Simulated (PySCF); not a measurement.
An unknown is described by computed data only.

Elements present: C, H and N. Monoisotopic mass: 87.1048 u.

| Property | Result |
| --- | --- |
| UV, strongest line | among the 10 lowest singlet transitions: S5 at 7.02 eV (177 nm, f = 0.047) [TDDFT B3LYP/def2-SVPD] |
| NMR, other nuclei | isotropic shieldings of nuclei other than C and H, by class: 219 (1 N) ppm [GIAO PBE0/pcSseg-1] |
| Triplet | lowest triplet excitation (Tamm–Dancoff): 5.47 eV [TDA B3LYP/def2-SVPD] |
| Polarisability | 75.1 au [B3LYP/def2-SVPD] |
| Valence photoelectron | vertical ionisation energy: 8.60 eV [ΔSCF B3LYP/def2-SVPD] |
| 13C NMR | chemical shifts (computed TMS as zero) by class: 56.1 (1 C), 38.5 (1 C), 36.9 (1 C), 24.0 (1 C), 16.6 (1 C) ppm [GIAO PBE0/pcSseg-1] |
| XPS | C1s 290.3, C1s 290.5, C1s 290.5, C1s 291.1, C1s 291.3, N1s 404.6 eV [ΔSCF SCAN, pcX-2 on the ionised atom, pcseg-1 elsewhere, spin-free X2C] |
| Couplings | largest of the computed one-bond spin–spin couplings (means over like bonds): 13C–1H +137.0 (×3), 13C–1H +134.1 (×2), 13C–1H +131.5 (×3), 13C–1H +129.9 (×2), 13C–1H +129.3 (×2), 15N–1H -69.7, 13C–13C +39.4, 13C–13C +37.5 Hz [B3LYP/pcJ-1, spin–dipole term left out for some pairs] |
| UV, first state | lowest singlet excitation: 5.66 eV (219 nm, f = 0.004) [TDDFT B3LYP/def2-SVPD] |
| Rotational structure | rotational constants A, B, C: 15.812, 1.182, 1.142 GHz [PBE0-D3(BJ)/def2-SVP] |

The electronic properties come from PySCF, for the isolated species, density fitting. Levels stand in brackets. Isolated species at its PBE0-D3(BJ)/def2-SVP geometry (one conformer only). NMR values are class means; diastereotopic atoms form classes of their own.

Task: Which formula fits the mass and the elements?

Result: C5H13N (calculated 87.1048). No other formula that holds each of these elements comes within 0.0003 u with a fitting electron parity and a possible valence count.

Task: What is the compound? Reason from the data.

Result: Numbering: `[CH3:1][CH2:2][CH2:3][CH2:4][NH:5][CH3:6]`. Its formula, C5H13N, gives 0 degrees of unsaturation, so no ring and no π bond. 5 carbons fall into 5 classes; from least to most shielded: sp3 carbon bound to nitrogen [C4] (56.1 ppm), N-methyl carbon [C6] (38.5 ppm), chain CH2 carbon [C3] (36.9 ppm), chain CH2 carbon [C2] (24.0 ppm), methyl carbon [C1] (16.6 ppm). The other shieldings belong to: 219 ppm, secondary amine nitrogen [N5]. The couplings run between: +137.0 Hz, N-methyl carbon [C6] and its hydrogen (with 2 like pairs); +134.1 Hz, sp3 carbon bound to nitrogen [C4] and its hydrogen (with 1 like pair); +131.5 Hz, methyl carbon [C1] and its hydrogen (with 2 like pairs); +129.9 Hz, chain CH2 carbon [C3] and its hydrogen (with 1 like pair); +129.3 Hz, chain CH2 carbon [C2] and its hydrogen (with 1 like pair); -69.7 Hz, secondary amine nitrogen [N5] and its hydrogen; +39.4 Hz, chain CH2 carbon [C3] and sp3 carbon bound to nitrogen [C4]; +37.5 Hz, methyl carbon [C1] and chain CH2 carbon [C2]. The core levels belong to: C1s 290.3 eV, chain CH2 carbon [C3]; C1s 290.5 eV, chain CH2 carbon [C2]; C1s 290.5 eV, methyl carbon [C1]; C1s 291.1 eV, sp3 carbon bound to nitrogen [C4]; C1s 291.3 eV, N-methyl carbon [C6]; N1s 404.6 eV, secondary amine nitrogen [N5]. The first electron is taken from the HOMO, whose largest Löwdin shares are 0.59 on the secondary amine nitrogen, 0.10 on the N-methyl carbon, 0.10 on the sp3 carbon bound to nitrogen and 0.05 on a methyl hydrogen. By its constants the optimised geometry is an asymmetric top. Structure: `CCCCNC`. Computed isomers that give other values at the same levels: `CC(C)CCN` (rotational constant A: 6.785 GHz; this holds for the one conformer computed); `CNCC(C)C` (rotational constant A: 6.888 GHz; this holds for the one conformer computed); `CCNC(C)C` (13C chemical shifts (computed TMS as zero) by class: 50.7 (1 C), 44.4 (1 C), 24.7 (2 C), 17.9 (1 C) ppm). The assignments are read from this structure; whether some other isomer fits the data as well wasn't checked.

Conformer computed: `[CH3:1][CH2:2][CH2:3][CH2:4][NH:5][CH3:6]`: C1–C2–C3–C4 179°, C2–C3–C4–N5 177°, C3–C4–N5–C6 180°.

Time and hardware: 8 timed runs behind this (inputs of 19 atoms) took 18 to 73 s of wall time each (median 48 s), on one thread of various Arm Neoverse and Intel Xeon processors. Among them: PBE0/pcSseg-1 NMR shielding (2 runs), 18 to 24 s each; PBE0-D3(BJ)/def2-SVP geometry optimisation (3 runs), 32 to 68 s each; B3LYP/pcJ-1 indirect spin-spin coupling, 72 s; TDDFT B3LYP/def2-SVPD, 73 s. The times give a sense of scale, and aren't a controlled comparison. The hosts were shared with other jobs, which can slow a run.
